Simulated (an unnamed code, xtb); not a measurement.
One start, two levels: C6H6 (intended: SMILES C1=CC2C1C=C2), flat start with 0.12 A of noise.

```xyz
12

C      0.7432    -1.0783     0.7036
C     -0.6367    -0.8740     1.1206
C     -0.6714     0.0772    -0.0125
C      0.6634    -0.2937    -0.2569
C      0.5763     1.2850    -1.0210
C     -0.6927     1.1687    -0.7234
H      1.5454    -1.9739     1.2035
H     -1.4733    -1.4521     1.9963
H     -1.8854     0.0769     0.5208
H      1.9012    -0.3677    -0.4258
H      1.3401     1.3233    -1.8991
H     -1.4101     2.1084    -1.2062
```
Charge 0, spin multiplicity 1.

With GFN2-xTB in xtb the first stationary point (minimum) lies 1314.2 kJ/mol below the start; the intended bonds are there; point group C2v.

Problem. What does PBE0-D3(BJ)/def2-TZVP, restricted (unnamed code) give from the same start?

Solution. A different structure: the first stationary point (minimum) lies 1741.5 kJ/mol below the start; it rearranges (lost C3–C4), SMILES c1ccccc1; point group D6h.
Bond lengths (Å): C1–C2 1.388, C1–C4 1.388, C1–H7 1.084, C2–C3 1.388, C2–H8 1.084, C3–C6 1.388, C3–H9 1.084, C4–C5 1.388, C4–H10 1.084, C5–C6 1.388, C5–H11 1.084, C6–H12 1.084; angles (°): C2–C1–C4 120.0, C2–C1–H7 120.0, C4–C1–H7 120.0, C1–C2–C3 120.0, C1–C2–H8 120.0, C3–C2–H8 120.0, C2–C3–C6 120.0, C2–C3–H9 120.0, C6–C3–H9 120.0, C1–C4–C5 120.0, C1–C4–H10 120.0, C5–C4–H10 120.0, C4–C5–C6 120.0, C4–C5–H11 120.0 (the first ones only). PBE0-D3(BJ): The intended structure (SMILES C1=CC2C1C=C2) lies 334.3 kJ/mol higher at this level. Bonds are judged by distance (1.2 times the sum of covalent radii, 1.32 for bridging hydrogen, 1.5 where pieces are held stiffly; atoms across a flat four-ring of two O, N, S or halogen bridges, and doubly bridged s-block atoms, are not joined).
